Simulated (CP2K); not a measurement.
# C4H5F (SMILES CC1=CC1F): GFN2-xTB

What is the energy difference between two shapes of C4H5F at GFN2-xTB? 

Program for the calculation: CP2K 2026.2.

2 further runs of the same task are left out: 2 set aside as unsound or not needed.

## 1. The system as given

The species is C4H5F (10 atoms), meant as a singlet with charge 0. SMILES: `CC1=CC1F`. Geometry: relaxed at GFN2-xTB.

Bond lengths: C1–C2 1.464 Å, C2–C3 1.309 Å, C2–C4 1.482 Å, C3–C4 1.480 Å, C4–F5 1.391 Å, C1–H6 1.090 Å, C1–H7 1.090 Å, C1–H8 1.088 Å, C3–H9 1.061 Å, C4–H10 1.084 Å. Some angles: C1–C2–C3 152.5°, C1–C2–C4 143.8°, C3–C2–C4 63.7°, C2–C3–C4 63.8°, C2–C4–C3 52.5°, C2–C4–F5 118.3°, C3–C4–F5 118.5°, C2–C1–H6 109.5°, C2–C1–H7 109.9°, C2–C1–H8 110.8°.

## 2. Energy and forces at GFN2-xTB

File molecule.inp:

```
&GLOBAL
   PROJECT_NAME molecule
   RUN_TYPE ENERGY_FORCE
   PRINT_LEVEL MEDIUM
&END GLOBAL
&FORCE_EVAL
   METHOD QUICKSTEP
   &DFT
      &QS
         METHOD XTB
         EPS_DEFAULT 1.0E-10
         &XTB
            GFN_TYPE TBLITE
            &TBLITE
               METHOD GFN2
            &END TBLITE
            CHECK_ATOMIC_CHARGES F
         &END XTB
      &END QS
      &POISSON
         PERIODIC NONE
         POISSON_SOLVER ANALYTIC
      &END POISSON
      &SCF
         SCF_GUESS ATOMIC
         EPS_SCF 1.0E-06
         MAX_SCF 150
         ADDED_MOS 2
         &DIAGONALIZATION
            ALGORITHM STANDARD
         &END DIAGONALIZATION
         &MIXING
            METHOD DIRECT_P_MIXING
            ALPHA 0.4
         &END MIXING
      &END SCF
      &PRINT
         &MOMENTS
            PERIODIC F
            REFERENCE COM
            MAX_MOMENT 1
         &END MOMENTS
         &MO ON
            ENERGIES T
            OCCUPATION_NUMBERS T
            NDIGITS 6
            &EACH
               QS_SCF 0
            &END EACH
            ADD_LAST NUMERIC
         &END MO
         &HIRSHFELD OFF
         &END HIRSHFELD
      &END PRINT
   &END DFT
   &SUBSYS
      &CELL
         ABC 13.7 13.9 13.2
         PERIODIC NONE
      &END CELL
      &COORD
         C     -1.206640    -0.805230    -0.357170
         C      0.020160    -0.157310     0.109060
         C      0.998520    -0.003320     0.965630
         C      0.982540     0.931150    -0.181690
         F      0.579240     2.243850     0.038490
         H     -2.013550    -0.073170    -0.390980
         H     -1.063360    -1.189660    -1.367090
         H     -1.488560    -1.620810     0.305220
         H      1.489720    -0.260280     1.870650
         H      1.701940     0.934780    -0.992120
      &END COORD
      &TOPOLOGY
         &CENTER_COORDINATES
         &END CENTER_COORDINATES
      &END TOPOLOGY
   &END SUBSYS
   &PRINT
      &FORCES ON
      &END FORCES
   &END PRINT
&END FORCE_EVAL
```

On the command line:

```
$ OMP_NUM_THREADS=1 cp2k.psmp -i molecule.inp -o molecule.out
```

Log, cut to the lines that bear on the results:

```text
CP2K| version string:                                       CP2K version 2026.2
[...]
 GLOBAL| Method name                                                        CP2K
[...]
 GLOBAL| Run type                                                   ENERGY_FORCE
[...]
                             - Atoms:                                         10
[...]
                             - Spherical basis functions:                     25
[...]
 Number of electrons:                                                         28
[...]
  *** SCF run converged in    11 steps ***
[...]
  Fermi energy:                                                -0.25669984653377
[...]
 TB_DIPOLE| Moment [Debye]         -0.59708781      -2.83835357      -0.28804683
 TB_DIPOLE| Derivative [a.u.]       0.00000000       0.00000000       0.00000000
[...]
 ENERGY| Total FORCE_EVAL ( QS ) energy [hartree]            -15.754721685374243
 FORCES| Atomic forces [hartree/bohr]
 FORCES|   Atom     x               y               z               |f|
 FORCES|      1 -1.07518056E-04  6.52635005E-05 -1.50007125E-04   1.95759022E-04
 FORCES|      2  1.92278527E-04  1.72003783E-05  1.32350125E-04   2.34058626E-04
 FORCES|      3 -2.03989739E-04 -1.77016268E-04 -7.50975619E-05   2.80332333E-04
 FORCES|      4 -7.32989882E-05  2.88560896E-04  5.52324726E-05   3.02804819E-04
 FORCES|      5  2.17471579E-05 -2.56788825E-05  2.00674157E-05   3.91796510E-05
 FORCES|      6 -2.04528886E-05  9.22921339E-06  1.09454341E-06   2.24654636E-05
 FORCES|      7 -8.57994938E-06 -3.97304112E-05  1.46864954E-05   4.32182166E-05
 FORCES|      8 -1.98517563E-05 -1.19456443E-04  6.22932233E-05   1.36177751E-04
 FORCES|      9  9.43598671E-05  4.57323439E-05  8.69262182E-05   1.36203521E-04
 FORCES|     10  1.25305825E-04 -6.41043270E-05 -1.47545806E-04   2.03913412E-04
 FORCES| Sum    -3.10352872E-17  1.56396163E-17 -1.79625195E-16
 FORCES| Total atomic force                                       1.82956272E-16
[...]
```

Run time: 0.44 s. Hardware: 1 thread of Arm Neoverse N1, shared host; peak memory 0.14 GiB.

## 3. The distorted shape at the same level

File mol.inp:

```
&GLOBAL
    PROJECT mol
    RUN_TYPE ENERGY_FORCE
    PRINT_LEVEL MEDIUM
&END GLOBAL

&FORCE_EVAL
    METHOD Quickstep
    &DFT
        &QS
            METHOD XTB
            EPS_DEFAULT 1.0E-10
            &XTB
                GFN_TYPE TBLITE
                &TBLITE
                    METHOD GFN2
                &END TBLITE
                CHECK_ATOMIC_CHARGES F
            &END XTB
        &END QS
        &POISSON
            PERIODIC NONE
            POISSON_SOLVER ANALYTIC
        &END POISSON
        &SCF
            SCF_GUESS ATOMIC
            EPS_SCF 1.0E-06
            MAX_SCF 150
            ADDED_MOS 2
            &DIAGONALIZATION
                ALGORITHM STANDARD
            &END DIAGONALIZATION
            &MIXING
                METHOD DIRECT_P_MIXING
                ALPHA 0.4
            &END MIXING
        &END SCF
        &PRINT
            &MOMENTS
                PERIODIC F
                REFERENCE COM
                MAX_MOMENT 1
            &END MOMENTS
            &MO ON
                ENERGIES T
                OCCUPATION_NUMBERS T
                NDIGITS 6
                &EACH
                    QS_SCF 0
                &END EACH
                ADD_LAST NUMERIC
            &END MO
            &HIRSHFELD OFF
            &END HIRSHFELD
        &END PRINT
    &END DFT
    &SUBSYS
        &CELL
            ABC 13.8 13.8 13.4
            PERIODIC NONE
        &END CELL
        &COORD
            C     -1.238226    -0.856690    -0.390977
            C      0.089854    -0.246696     0.187775
            C      0.994635    -0.041022     0.942988
            C      1.007500     0.857595    -0.189335
            F      0.505190     2.241040     0.041370
            H     -2.088421    -0.133855    -0.397433
            H     -1.055756    -1.172061    -1.455967
            H     -1.500939    -1.602419     0.213157
            H      1.454393    -0.295432     1.897665
            H      1.693851     0.946319    -0.949215
        &END COORD
        &TOPOLOGY
            &CENTER_COORDINATES
            &END CENTER_COORDINATES
        &END TOPOLOGY
    &END SUBSYS
    &PRINT
        &FORCES ON
        &END FORCES
    &END PRINT
&END FORCE_EVAL
```

On the command line:

```
$ OMP_NUM_THREADS=1 cp2k.psmp -i mol.inp -o mol.out
```

Log, cut to the lines that bear on the results:

```text
CP2K| version string:                                       CP2K version 2026.2
[...]
 GLOBAL| Method name                                                        CP2K
[...]
 GLOBAL| Run type                                                   ENERGY_FORCE
[...]
                             - Atoms:                                         10
[...]
                             - Spherical basis functions:                     25
[...]
 Number of electrons:                                                         28
[...]
  *** SCF run converged in    12 steps ***
[...]
  Fermi energy:                                                -0.23192604223711
[...]
 TB_DIPOLE| Moment [Debye]         -0.30821879      -3.33766772      -0.18390372
 TB_DIPOLE| Derivative [a.u.]       0.00000000       0.00000000       0.00000000
[...]
 ENERGY| Total FORCE_EVAL ( QS ) energy [hartree]            -15.713459385521622
 FORCES| Atomic forces [hartree/bohr]
 FORCES|   Atom     x               y               z               |f|
 FORCES|      1  4.75144215E-02  6.90352027E-02 -3.77880831E-02   9.19315979E-02
 FORCES|      2 -1.93474896E-01 -3.53118598E-02 -1.58749521E-01   2.52746659E-01
 FORCES|      3  1.49590848E-01  1.43689188E-02  1.55493031E-01   2.16245163E-01
 FORCES|      4 -3.49460208E-02  4.01725393E-02  2.08831920E-02   5.71940993E-02
 FORCES|      5  1.12438815E-02 -3.27479482E-02 -3.41266347E-03   3.47922298E-02
 FORCES|      6  1.95068318E-02 -2.31695182E-03 -1.40325420E-04   1.96444507E-02
 FORCES|      7 -2.36641469E-03  4.66155174E-03  2.22121592E-02   2.28190710E-02
 FORCES|      8 -1.87902105E-02 -6.22274396E-02  4.04472781E-02   7.65591833E-02
 FORCES|      9 -1.66590505E-03  5.29164042E-03 -1.20972848E-02   1.33086813E-02
 FORCES|     10  2.33874640E-02 -9.25653457E-04 -2.68477827E-02   3.56178852E-02
 FORCES| Sum     3.19189120E-16  7.50267903E-17  2.77555756E-17
 FORCES| Total atomic force                                       3.29060914E-16
[...]
```

It took 0.45 s on 1 thread of Arm Neoverse N1, shared host; peak memory 0.14 GiB.

## 4. What came out

Level: GFN2-xTB.

| quantity | value |
| --- | --- |
| first shape: total energy | -15.75472 Eh |
| first shape: dipole moment (from atomic charges alone) | 2.91 D |
| first shape: HOMO energy | -11.17 eV |
| first shape: LUMO energy | -6.09 eV |
| first shape: HOMO–LUMO gap | 5.08 eV |
| first shape: largest force on an atom | 0.016 eV/Å |
| distorted shape: total energy | -15.71346 Eh |
| distorted shape: dipole moment (from atomic charges alone) | 3.36 D |
| distorted shape: HOMO energy | -11.10 eV |
| distorted shape: LUMO energy | -5.42 eV |
| distorted shape: HOMO–LUMO gap | 5.68 eV |
| distorted shape: largest force on an atom | 12.997 eV/Å |
| energy change with the atoms displaced | 1.123 eV |

With the atoms displaced the energy rises by 1.12 eV (108 kJ/mol). The dipole (first shape) comes from point charges on the atoms alone, without atomic dipoles, so it is partial. The dipole (distorted shape) comes from point charges on the atoms alone, without atomic dipoles, so it is partial.
